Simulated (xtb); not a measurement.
Species: CF4, SMILES `FC(F)(F)F` (charge 0, multiplicity 1).

### Question
Give a relaxed geometry from GFN2-xTB in xtb.

### Answer
The relaxation ends in a regular tetrahedron, the only conformer of CF4 (atoms are numbered in SMILES order).
Bond lengths (Å): F1–C2 1.314, C2–F3 1.314, C2–F4 1.314, C2–F5 1.314. Angles (°): F1–C2–F3 109.5, F1–C2–F4 109.5, F1–C2–F5 109.5, F3–C2–F4 109.5, F3–C2–F5 109.5, F4–C2–F5 109.5.
